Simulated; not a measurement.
Chalcopyrite AgGaSe2, treated with r²SCAN (plane waves, PAW).

Settings: plane-wave cutoff 560 eV, 8×8×8 k mesh, Fermi–Dirac smearing 0.01 eV, no spin polarisation, scalar-relativistic PAW data made under PBE.

Energies at three volumes about the minimum:

```
V (Å³/atom)  E − E_lowest (meV/atom)
-----------  -----------------------
24.377                          1.85
24.875                          0.00
25.372                          1.73
```

Question: Fit a parabola by hand: where is the minimum, and what is the bulk modulus?

Answer: Slopes: (0.00 − 1.85)/(24.875 − 24.377) = -3.715 and (1.73 − 0.00)/(25.372 − 24.875) = 3.481 meV/Å³. Curvature E″ = 2 × (3.481 − (-3.715))/(25.372 − 24.377) = 14.464 meV/Å⁶. From the middle of the first interval, the slope vanishes at V0 = 24.6260 − (-3.715)/14.464 = 24.883 Å³/atom. B = V0 E″ = 24.883 × 14.464 meV/Å³ × 0.1602 GPa per meV/Å³ = 57.7 GPa. The full Birch–Murnaghan fit to all volumes gives V0 = 24.873 Å³/atom and B0 = 57.4 GPa.

Shape and atoms are relaxed at each volume.

Note: the bulk modulus comes from volumes at which shape and atoms were relaxed.
